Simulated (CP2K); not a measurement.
# CH3NO (formaldoxime) at PBE/TZV2P-MOLOPT-PBE-GTH (core potential)

What is the energy change on altering one bond length of CH3NO (formaldoxime) at PBE/TZV2P-MOLOPT-PBE-GTH (core potential)? 

The calculation is run with CP2K 2026.2.

2 further runs of the same task are left out: 2 set aside as unsound or not needed.

## Step 1: The structure to begin with

CH3NO: 6 atoms, total charge 0, spin state singlet. As SMILES, `C=NO`. The coordinates come from a PBE0-D4/def2-TZVP relaxation. This is one conformer, not always the lowest.

Bond lengths: C1–N2 1.263 Å, N2–O3 1.378 Å, C1–H4 1.083 Å, C1–H5 1.089 Å, O3–H6 0.961 Å. Angles: C1–N2–O3 112.0°, N2–C1–H4 116.5°, N2–C1–H5 122.7°, N2–O3–H6 103.2°, H4–C1–H5 120.7°.

## Step 2: A single-point energy at PBE/TZV2P-MOLOPT-PBE-GTH (core potential)

calc.inp

```
&FORCE_EVAL
  METHOD Quickstep
  &DFT
    BASIS_SET_FILE_NAME BASIS_MOLOPT_UZH
    POTENTIAL_FILE_NAME POTENTIAL_UZH
    CHARGE 0
    MULTIPLICITY 1
    &QS
      METHOD GPW
      EPS_DEFAULT 1.0E-10
    &END
    &MGRID
      CUTOFF 400
      REL_CUTOFF 50
      NGRIDS 4
    &END
    &POISSON
      PERIODIC NONE
      POISSON_SOLVER MULTIPOLE
    &END
    &SCF
      SCF_GUESS ATOMIC
      EPS_SCF 1.0E-06
      MAX_SCF 40
      &OT ON
        MINIMIZER CG
        PRECONDITIONER FULL_ALL
      &END
      &OUTER_SCF
        EPS_SCF 1.0E-06
        MAX_SCF 5
      &END
    &END
    &XC
      &XC_FUNCTIONAL PBE
      &END
    &END
    &PRINT
      &MOMENTS
        PERIODIC F
        REFERENCE COM
        MAX_MOMENT 1
      &END
      &MO_CUBES
        NLUMO 1
        NHOMO -1
        WRITE_CUBE F
      &END
      &HIRSHFELD OFF
      &END
    &END
  &END
  &SUBSYS
    &CELL
      ABC [angstrom] 10 9.1 9.3
      PERIODIC NONE
    &END
    &COORD
      UNIT bohr
      C     -1.2121837     0.5197881    -1.0006100
      N     -0.1140828    -1.1119149     0.3514135
      O      2.0637510    -0.1778799     1.4321289
      H     -2.9438343    -0.0693907    -1.9188090
      H     -0.4849982     2.4286949    -1.2528128
      H      2.6913290    -1.5893164     2.3886705
    &END
    &TOPOLOGY
      &CENTER_COORDINATES
      &END
    &END
    &KIND C
      BASIS_SET TZV2P-MOLOPT-PBE-GTH-q4
      POTENTIAL GTH-PBE-q4
    &END
    &KIND N
      BASIS_SET TZV2P-MOLOPT-PBE-GTH-q5
      POTENTIAL GTH-PBE-q5
    &END
    &KIND O
      BASIS_SET TZV2P-MOLOPT-PBE-GTH-q6
      POTENTIAL GTH-PBE-q6
    &END
    &KIND H
      BASIS_SET TZV2P-MOLOPT-PBE-GTH-q1
      POTENTIAL GTH-PBE-q1
    &END
  &END
&END

&GLOBAL
  PROJECT_NAME calc
  RUN_TYPE ENERGY
  PRINT_LEVEL MEDIUM
&END
```

Run with:

```sh
$ OMP_NUM_THREADS=1 cp2k.psmp calc.inp > calc.out
```

What it wrote (excerpt; [...] marks lines left out):

```text
CP2K| version string:                                       CP2K version 2026.2
[...]
 GLOBAL| Method name                                                        CP2K
[...]
 GLOBAL| Run type                                                         ENERGY
[...]
 DFT| Spin restricted Kohn-Sham (RKS) calculation                            RKS
 DFT| Multiplicity                                                             1
[...]
 DFT| Charge                                                                   0
[...]
 FUNCTIONAL| PBE:
 QS| Method:                                                                 GPW
[...]
 QS| Density cutoff [a.u.]:                                                200.0
[...]
 QS| Relative density cutoff [a.u.]:                                        25.0
[...]
                             - Atoms:                                          6
[...]
                             - Spherical basis functions:                    129
[...]
 Number of electrons:                                                         18
[...]
     1 OT CG       0.15E+00    0.9     0.19276980       -31.2326953210 -3.12E+01
[...]
    26 OT CG       0.81E-01    0.9     0.00000064       -33.3745673339 -6.12E-11
  *** SCF run converged in    26 steps ***
[...]
  Overlap energy of the core charge distribution:               0.00000129794429
  Self energy of the core charge distribution:                -83.93980494971301
  Core Hamiltonian energy:                                     24.77538686480948
  Hartree energy:                                              34.58156908496120
  Exchange-correlation energy:                                 -8.79171963186326
  Total energy:                                               -33.37456733386131
[...]
                     Mulliken Population Analysis
 #  Atom  Element  Kind  Atomic population                           Net charge
       1     C        1          3.722883                              0.277117
       2     N        2          4.993884                              0.006116
       3     O        3          6.389503                             -0.389503
       4     H        4          0.986299                              0.013701
       5     H        4          1.010940                             -0.010940
       6     H        4          0.896490                              0.103510
 # Total charge                             18.000000                 -0.000000
[...]
  Dipole moment [Debye]
    X=  0.8821074E-02 Y=  0.1853349E+00 Z= -0.6135584E-01  Total=      0.1954261
[...]
 WARNING : did not converge in ot_eigensolver
 number of iterations          299  exceeded maximum
 current gradient / target gradient   2.8284893742971804E-005  /    1.0000000000000001E-005
[...]
 HOMO - LUMO gap [eV] :    5.135605
 ENERGY| Total FORCE_EVAL ( QS ) energy [hartree]            -33.374567333861307
[...]
```

Wall time 39 s (1 thread of Arm Neoverse V2, shared host); peak memory 0.75 GiB.

## Step 3: The distorted shape, same level

qs.inp

```
&GLOBAL
   PROJECT qs
   RUN_TYPE ENERGY
   PRINT_LEVEL MEDIUM
&END GLOBAL

&FORCE_EVAL
   METHOD QUICKSTEP
   &DFT
      BASIS_SET_FILE_NAME BASIS_MOLOPT_UZH
      POTENTIAL_FILE_NAME POTENTIAL_UZH
      CHARGE 0
      MULTIPLICITY 1
      ! Quickstep
      &QS
         METHOD GPW
         EPS_DEFAULT 1.0E-10
      &END QS
      &MGRID
         CUTOFF 400
         REL_CUTOFF 50
         NGRIDS 4
      &END MGRID
      ! cluster boundary conditions
      &POISSON
         PERIODIC NONE
         POISSON_SOLVER MULTIPOLE
      &END POISSON
      &SCF
         SCF_GUESS ATOMIC
         EPS_SCF 1.0E-06
         MAX_SCF 80
         ADDED_MOS 10
         &DIAGONALIZATION
            ALGORITHM STANDARD
         &END DIAGONALIZATION
         &MIXING
            METHOD DIRECT_P_MIXING
            ALPHA 0.4
         &END MIXING
      &END SCF
      ! functional
      &XC
         &XC_FUNCTIONAL PBE
         &END XC_FUNCTIONAL
      &END XC
      ! extra output
      &PRINT
         &MOMENTS
            PERIODIC F
            REFERENCE COM
            MAX_MOMENT 1
         &END MOMENTS
         &MO ON
            ENERGIES T
            OCCUPATION_NUMBERS T
            NDIGITS 6
            &EACH
               QS_SCF 0
            &END EACH
            ADD_LAST NUMERIC
         &END MO
         &HIRSHFELD OFF
         &END HIRSHFELD
      &END PRINT
   &END DFT
   &SUBSYS
      ! vacuum box
      &CELL
         ABC [angstrom] 10.4 9.1 9.5
         PERIODIC NONE
      &END CELL
      &COORD
         C      4.854450     4.602970     4.217658
         N      5.435540     3.739510     4.933118
         O      6.588000     4.233780     5.505008
         H      3.479901     4.135292     3.488811
         H      5.239260     5.613120     4.084199
         H      6.920100     3.486880     6.011188
      &END COORD
      &KIND C
         BASIS_SET TZV2P-MOLOPT-PBE-GTH-q4
         POTENTIAL GTH-PBE-q4
      &END KIND
      &KIND N
         BASIS_SET TZV2P-MOLOPT-PBE-GTH-q5
         POTENTIAL GTH-PBE-q5
      &END KIND
      &KIND O
         BASIS_SET TZV2P-MOLOPT-PBE-GTH-q6
         POTENTIAL GTH-PBE-q6
      &END KIND
      &KIND H
         BASIS_SET TZV2P-MOLOPT-PBE-GTH-q1
         POTENTIAL GTH-PBE-q1
      &END KIND
   &END SUBSYS
&END FORCE_EVAL
```

Run with:

```sh
$ OMP_NUM_THREADS=1 cp2k.psmp -i qs.inp -o qs.out
```

What it wrote (excerpt; [...] marks lines left out):

```text
CP2K| version string:                                       CP2K version 2026.2
[...]
 GLOBAL| Method name                                                        CP2K
[...]
 GLOBAL| Run type                                                         ENERGY
[...]
 DFT| Spin restricted Kohn-Sham (RKS) calculation                            RKS
 DFT| Multiplicity                                                             1
[...]
 DFT| Charge                                                                   0
[...]
 FUNCTIONAL| PBE:
 QS| Method:                                                                 GPW
[...]
 QS| Density cutoff [a.u.]:                                                200.0
[...]
 QS| Relative density cutoff [a.u.]:                                        25.0
[...]
                             - Atoms:                                          6
[...]
                             - Spherical basis functions:                    129
[...]
 Number of electrons:                                                         18
[...]
     1 P_Mix/Diag. 0.40E+00    0.8     0.71739563       -33.0998971616 -3.31E+01
[...]
    16 DIIS/Diag.  0.69E-06    0.9     0.00000044       -33.3001920972 -9.45E-13
  *** SCF run converged in    16 steps ***
[...]
  Overlap energy of the core charge distribution:               0.00000091040593
  Self energy of the core charge distribution:                -83.93980494971301
  Core Hamiltonian energy:                                     24.45894763892306
  Hartree energy:                                              34.84194061214855
  Exchange-correlation energy:                                 -8.66127630898017
  Total energy:                                               -33.30019209721564
[...]
  Dipole moment [Debye]
    X=  0.2884651E+00 Y=  0.1919653E+00 Z=  0.1225368E+00  Total=      0.3675297
 ENERGY| Total FORCE_EVAL ( QS ) energy [hartree]            -33.300192097215643
[...]
```

It took 15 s on 1 thread of Arm Neoverse V2, shared host; peak memory 0.75 GiB.

## Step 4: Outcome

Level: PBE/TZV2P-MOLOPT-PBE-GTH (core potential).

| quantity | value |
| --- | --- |
| first shape: total energy | -33.37457 Eh |
| first shape: dipole moment | 0.20 D |
| first shape: HOMO energy | -6.47 eV |
| first shape: LUMO energy | -1.33 eV |
| first shape: HOMO–LUMO gap | 5.14 eV |
| distorted shape: total energy | -33.30019 Eh |
| distorted shape: dipole moment | 0.37 D |
| distorted shape: HOMO energy | -6.57 eV |
| distorted shape: LUMO energy | -1.69 eV |
| distorted shape: HOMO–LUMO gap | 4.88 eV |
| energy change with the C1–H4 bond stretched from 1.083 to 1.625 Å | 2.024 eV |

What this shows: With the C1–H4 bond stretched from 1.083 to 1.625 Å the energy rises by 2.02 eV (47 kcal/mol). The first shape isn't relaxed at this level, so the change isn't measured from a minimum.
